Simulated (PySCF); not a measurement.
# C5H13P: runs on many settings, part 2 of 3

PySCF 2.14.0. Atoms count from 0. The steps go on from the part before.

## (4) Indirect couplings: BLYP/aug-cc-pVDZ

The job: settings as JSON, then the geometry in Å.

```
{"job": {"kind": "j", "xc": "BLYP", "basis": "aug-cc-pVDZ"}, "charge": 0, "multiplicity": 1}
C      3.034460     0.440148     0.507768
P      1.456935    -0.310540     1.125082
C      0.395373     0.140684    -0.339723
C     -1.034818    -0.389130    -0.239266
C     -1.758733     0.215021     0.958975
C     -1.793213    -0.088480    -1.530592
H      3.741874     0.500995     1.331925
H      2.866579     1.434418     0.096871
H      3.457821    -0.203682    -0.262145
H      1.106110     0.791795     1.916443
H      0.882944    -0.303382    -1.214531
H      0.390554     1.226790    -0.472189
H     -0.988229    -1.475508    -0.103342
H     -1.249218    -0.053789     1.882800
H     -1.786316     1.300188     0.879072
H     -2.781302    -0.151557     1.011806
H     -1.299270    -0.547623    -2.384260
H     -1.842258     0.985750    -1.698644
H     -2.809096    -0.472520    -1.473512
```

Method: BLYP/aug-cc-pVDZ indirect spin-spin coupling, non-relativistic, gas phase.

The log of the run:

```text
coarse grid: 15120 points
cycle   1  E = -539.4041353900  dE =  2.071e-01  |g| = 7.130e-01  |ddm| = 1.717e+01
cycle   2  E = -539.1462511798  dE =  2.579e-01  |g| = 1.179e+00  |ddm| = 4.942e+00
cycle   3  E = -539.5436680036  dE = -3.974e-01  |g| = 1.113e-01  |ddm| = 2.994e+00
cycle   4  E = -539.5468003245  dE = -3.132e-03  |g| = 5.256e-02  |ddm| = 4.195e-01
cycle   5  E = -539.5474951520  dE = -6.948e-04  |g| = 1.525e-02  |ddm| = 1.760e-01
cycle   6  E = -539.5475587651  dE = -6.361e-05  |g| = 4.310e-03  |ddm| = 5.666e-02
cycle   7  E = -539.5475638888  dE = -5.124e-06  |g| = 1.049e-03  |ddm| = 1.959e-02
final grid: 137808 points
cycle   8  E = -539.5749966457  dE = -5.552e-05  |g| = 1.112e-02  |ddm| = 5.474e-01
cycle   9  E = -539.5749396879  dE =  5.696e-05  |g| = 1.805e-02  |ddm| = 8.592e-02
cycle  10  E = -539.5750285793  dE = -8.889e-05  |g| = 1.629e-03  |ddm| = 4.883e-02
cycle  11  E = -539.5750293691  dE = -7.898e-07  |g| = 4.028e-04  |ddm| = 4.957e-03
cycle  12  E = -539.5750294101  dE = -4.098e-08  |g| = 1.109e-04  |ddm| = 1.407e-03
cycle  13  E = -539.5750294138  dE = -3.685e-09  |g| = 2.384e-05  |ddm| = 4.877e-04
cycle  14  E = -539.5750294139  dE = -1.480e-10  |g| = 8.510e-06  |ddm| = 8.890e-05
converged SCF energy = -539.5750294139

Indirect spin-spin couplings (Hz)
  i      j    bonds     total        FC       PSO       DSO        SD
  0 C    1 P    1    -15.497   -20.339    -0.839     0.151     5.529
  0 C    2 C    2     -1.146    -1.000    -0.170     0.024         -
  0 C    3 C    3      3.403     3.483    -0.028    -0.053         -
  0 C    4 C    4      0.280     0.309     0.020    -0.049         -
  0 C    6 H    1    142.885   141.069     1.140     0.676         -
  0 C    7 H    1    148.975   147.219     1.043     0.713         -
  0 C    8 H    1    150.230   148.406     1.128     0.695         -
  0 C    9 H    2     -2.589    -2.588     0.034    -0.035         -
  0 C   10 H    3      1.967     1.896    -0.072     0.143         -
  0 C   11 H    3      1.604     1.563    -0.064     0.105         -
  0 C   12 H    4     -0.274    -0.139     0.093    -0.227         -
  0 C   15 H    5     -0.206    -0.091     0.147    -0.263         -
  1 P    2 C    1     -6.747   -11.635    -1.083     0.214     5.757
  1 P    3 C    2     17.924    18.418    -0.446     0.039    -0.086
  1 P    4 C    3      9.080     9.051     0.002     0.026     0.000
  1 P    5 C    3      8.087     8.077    -0.096    -0.080     0.187
  1 P    6 H    2      7.305     7.297    -0.057    -0.261     0.326
  1 P    7 H    2     -0.410     0.927    -0.808    -0.297    -0.233
  1 P    8 H    2     10.463    10.311     0.017    -0.246     0.380
  1 P    9 H    1    136.116   133.591     2.855     0.671    -1.002
  1 P   10 H    2      5.831     5.572     0.076    -0.084     0.268
  1 P   11 H    2     -5.312    -3.618    -1.258    -0.155    -0.280
  1 P   12 H    3      6.770     6.913    -0.269     0.162    -0.036
  1 P   13 H    4      1.267     0.916     0.037     0.488    -0.174
  1 P   14 H    4     -0.880    -0.700     0.032    -0.092    -0.119
  1 P   15 H    4      1.082     1.200     0.337    -0.371    -0.084
  1 P   16 H    4      0.432     0.503     0.028    -0.254     0.155
  1 P   17 H    4     -0.318    -0.341     0.152    -0.300     0.171
  1 P   18 H    4      3.842     3.979     0.204    -0.388     0.046
  2 C    3 C    1     79.497    79.838    -0.604     0.263         -
  2 C    4 C    2     -5.094    -4.935    -0.190     0.032         -
  2 C    5 C    2     -6.042    -5.864    -0.206     0.029         -
  2 C    6 H    3      7.200     7.403     0.172    -0.376         -
  2 C    7 H    3      3.533     3.418    -0.099     0.213         -
  2 C    8 H    3      0.336     0.322    -0.026     0.039         -
  2 C    9 H    2     -3.665    -3.658    -0.055     0.048         -
  2 C   10 H    1    142.945   141.068     0.820     1.057         -
  2 C   11 H    1    156.500   154.721     0.707     1.072         -
  2 C   12 H    2     -2.793    -2.812    -0.015     0.034         -
  2 C   13 H    3      1.255     1.210    -0.051     0.096         -
  2 C   14 H    3      2.783     2.719    -0.057     0.121         -
  2 C   15 H    3      7.833     7.960     0.259    -0.386         -
  2 C   16 H    3      1.832     1.768    -0.038     0.103         -
  2 C   17 H    3      2.322     2.250    -0.031     0.103         -
  2 C   18 H    3      7.878     8.003     0.261    -0.385         -
  3 C    4 C    1     70.742    70.941    -0.423     0.224         -
  3 C    5 C    1     67.899    68.091    -0.408     0.216         -
  3 C    6 H    4      0.962     1.105     0.139    -0.283         -
  3 C    7 H    4     -0.206    -0.144     0.078    -0.140         -
  3 C    8 H    4     -0.255    -0.163     0.062    -0.154         -
  3 C    9 H    3     -0.272    -0.225    -0.024    -0.023         -
  3 C   10 H    2     -4.375    -4.400    -0.010     0.035         -
  3 C   11 H    2     -3.702    -3.784     0.057     0.026         -
  3 C   12 H    1    139.847   138.140     0.560     1.148         -
  3 C   13 H    2     -3.091    -3.107     0.044    -0.028         -
  3 C   14 H    2     -3.961    -4.014     0.102    -0.049         -
  3 C   15 H    2     -2.941    -2.942     0.078    -0.076         -
  3 C   16 H    2     -2.877    -2.871     0.077    -0.082         -
  3 C   17 H    2     -4.093    -4.139     0.109    -0.064         -
  3 C   18 H    2     -3.136    -3.136     0.084    -0.084         -
  4 C    5 C    2     -4.304    -4.110    -0.199     0.005         -
  4 C    6 H    5     -0.192    -0.094     0.105    -0.203         -
  4 C    9 H    4      0.417     0.295    -0.108     0.230         -
  4 C   10 H    3      6.831     6.995     0.248    -0.412         -
  4 C   11 H    3      2.285     2.235    -0.020     0.070         -
  4 C   12 H    2     -3.158    -3.113     0.042    -0.087         -
  4 C   13 H    1    141.892   140.152     0.957     0.784         -
  4 C   14 H    1    147.706   145.971     0.961     0.774         -
  4 C   15 H    1    140.301   138.587     0.985     0.729         -
  4 C   16 H    3      7.765     7.939     0.268    -0.442         -
  4 C   17 H    3      2.320     2.325    -0.020     0.014         -
  4 C   18 H    3      1.723     1.725    -0.026     0.024         -
  5 C    6 H    5      0.372     0.447     0.144    -0.220         -
  5 C    9 H    4     -0.164    -0.090     0.124    -0.198         -
  5 C   10 H    3      2.039     2.003    -0.060     0.096         -
  5 C   11 H    3      1.854     1.837    -0.045     0.061         -
  5 C   12 H    2     -3.681    -3.595     0.027    -0.113         -
  5 C   13 H    3      8.236     8.395     0.272    -0.431         -
  5 C   14 H    3      2.201     2.211    -0.012     0.002         -
  5 C   15 H    3      2.038     2.036    -0.022     0.023         -
  5 C   16 H    1    140.761   139.068     0.989     0.704         -
  5 C   17 H    1    147.256   145.569     0.957     0.731         -
  5 C   18 H    1    141.100   139.412     0.989     0.699         -
  6 H    7 H    2    -10.629   -10.415     2.339    -2.553         -
  6 H    8 H    2    -12.101   -11.946     2.340    -2.495         -
  6 H    9 H    3      1.870     1.791     0.185    -0.106         -
  6 H   10 H    4     -0.446     0.059     0.864    -1.370         -
  6 H   11 H    4     -0.705    -0.284     0.694    -1.114         -
  6 H   12 H    5     -0.569    -0.064     0.548    -1.053         -
  6 H   13 H    6     -0.373     0.008     0.214    -0.596         -
  6 H   14 H    6     -0.267     0.012     0.371    -0.649         -
  6 H   15 H    6     -0.289     0.066     0.590    -0.945         -
  6 H   16 H    6     -0.256     0.004     0.489    -0.749         -
  6 H   17 H    6     -0.227     0.021     0.480    -0.728         -
  7 H    8 H    2    -10.250   -10.067     2.291    -2.473         -
  7 H    9 H    3      4.740     4.427    -0.092     0.405         -
  7 H   11 H    4      0.614    -0.064    -1.229     1.906         -
  7 H   12 H    5     -0.375     0.024     0.586    -0.985         -
  7 H   13 H    6     -0.275    -0.002     0.209    -0.482         -
  7 H   15 H    6     -0.278     0.002     0.572    -0.852         -
  8 H    9 H    3     10.725    12.016     1.253    -2.544         -
  8 H   10 H    4      0.478    -0.033    -0.851     1.362         -
  8 H   11 H    4     -0.210    -0.092     0.358    -0.476         -
  8 H   12 H    5     -0.184     0.039     0.199    -0.422         -
  8 H   13 H    6     -0.430     0.063     0.425    -0.918         -
  8 H   14 H    6     -0.302     0.013     0.494    -0.809         -
  8 H   15 H    6     -0.202     0.144     0.618    -0.963         -
  8 H   18 H    6     -0.221    -0.008     0.497    -0.711         -
  9 H   10 H    3      8.025     9.273     1.044    -2.292         -
  9 H   11 H    3      7.052     6.491    -0.474     1.034         -
  9 H   12 H    4     -0.529     0.011     0.456    -0.995         -
  9 H   13 H    5      1.067     0.099    -1.295     2.264         -
  9 H   14 H    5      0.569     0.012    -0.508     1.065         -
  9 H   16 H    5     -0.313     0.057     0.645    -1.015         -
  9 H   18 H    5     -0.398    -0.140     0.651    -0.910         -
 10 H   11 H    2    -11.078   -11.145     1.595    -1.528         -
 10 H   12 H    3      2.701     2.485     0.143     0.072         -
 10 H   13 H    4     -0.516    -0.032     1.058    -1.542         -
 10 H   14 H    4     -0.488    -0.106     1.048    -1.430         -
 10 H   15 H    4      1.644     2.098     1.253    -1.706         -
 10 H   16 H    4      0.491    -0.065    -1.107     1.662         -
 11 H   12 H    3      8.860     9.626     1.771    -2.537         -
 11 H   13 H    4     -0.158    -0.114     0.379    -0.423         -
 11 H   14 H    4      0.550    -0.013    -1.040     1.603         -
 11 H   15 H    4     -0.477    -0.128     1.068    -1.418         -
 11 H   17 H    4      0.461    -0.059    -1.018     1.538         -
 11 H   18 H    4     -0.423    -0.065     1.074    -1.432         -
 12 H   13 H    3      3.044     2.882     0.145     0.017         -
 12 H   14 H    3      9.471    10.272     1.878    -2.678         -
 12 H   15 H    3      2.533     2.507     0.306    -0.280         -
 12 H   16 H    3      2.761     2.720     0.256    -0.214         -
 12 H   17 H    3      9.424    10.251     1.883    -2.710         -
 12 H   18 H    3      2.616     2.607     0.291    -0.282         -
 13 H   14 H    2    -11.592   -11.305     1.934    -2.221         -
 13 H   15 H    2    -11.783   -11.443     1.996    -2.336         -
 13 H   16 H    4      2.219     2.671     1.296    -1.748         -
 13 H   17 H    4     -0.471    -0.077     1.133    -1.527         -
 13 H   18 H    4     -0.223     0.148     1.065    -1.436         -
 14 H   15 H    2    -11.583   -11.204     1.996    -2.375         -
 14 H   16 H    4     -0.508    -0.091     1.140    -1.557         -
 14 H   17 H    4      0.341    -0.049    -0.872     1.262         -
 14 H   18 H    4     -0.202    -0.089     0.451    -0.564         -
 15 H   16 H    4     -0.180     0.235     1.101    -1.515         -
 15 H   17 H    4     -0.186    -0.085     0.408    -0.509         -
 15 H   18 H    4      0.380    -0.020    -0.966     1.366         -
 16 H   17 H    2    -11.617   -11.201     2.020    -2.436         -
 16 H   18 H    2    -11.654   -11.206     2.080    -2.528         -
 17 H   18 H    2    -11.766   -11.341     2.024    -2.449         -
```

It took 33 s on 1 thread of AMD EPYC 9R45, shared host; peak memory 0.8 GiB.

The basis is not made for couplings: without tight functions at the nuclei these values are rough.

Key values: J(C2,H10) 149.7 Hz, J(C0,H6) 147.4 Hz, J(C4,H13) 143.2 Hz (means over like pairs).

(Part 2 of 3 ends here.)
